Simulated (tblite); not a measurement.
# C3H4O2: the cost of one run

Programs: tblite 0.8.0 and PySCF 2.14.0. All values are calculated, for the isolated system unless a continuum is named. Atoms count from 0, parts from 1.

### Step 1. Starting point

9 atoms, charge 0, multiplicity 1; geometry: rigid parts in contact. Parts: 1 = atoms 0–4, `O=CO`, charge 0; 2 = atoms 5–8, `C#C`, charge 0.

### Step 2. Bringing the parts together with GFN2-xTB

What the job is given:

```
{"job": {"kind": "dock", "xc": "GFN2-xTB", "basis": "xTB"}, "charge": 0, "multiplicity": 1, "parts": [{"atoms": "0-4", "charge": 0, "multiplicity": 1}, {"atoms": "5-8", "charge": 0, "multiplicity": 1}]}
O      0.790776    -0.526737     0.049768
C     -0.419979    -0.001165    -0.027736
O     -0.670841     1.164802    -0.038869
H      1.468340     0.169480     0.097742
H     -1.168296    -0.806380    -0.080905
C      4.386638     1.034587    -0.474051
C      3.668435     0.259673    -1.029718
H      5.018029     1.716014     0.014726
H      3.037061    -0.421811    -1.518438
```

Method: GFN2-xTB search for minima from random contacts, gas phase.

Command:

```sh
$ OMP_NUM_THREADS=1 python cluster_run.py task.json out
```

This one command runs all jobs of the session in turn.

**Question.** How long does this first job take on 1 thread of Arm Neoverse N1, shared host?

About 9.7 s.
